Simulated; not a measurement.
Antifluorite Na2Se was calculated with HSE06 (PAW).

Settings: plane-wave cutoff 460 eV, 6×6×6 k mesh, Fermi–Dirac smearing 0.01 eV, scalar-relativistic PAW data made under PBE.

Response to compression and expansion:

```tsv
V (Å³/atom)	P (GPa)	direct gap at Γ (eV)
24.902	1.46	3.139
25.558	0.68	3.055
26.009	0.20	3.000
26.868	-0.60	2.899
27.523	-1.13	2.827
```

A straight line through the gaps at Γ against ln V gives a volume deformation potential dE_g(Γ)/d ln V of -3.1 eV: the gap at Γ widens under compression.

Spin–orbit coupling is not included.
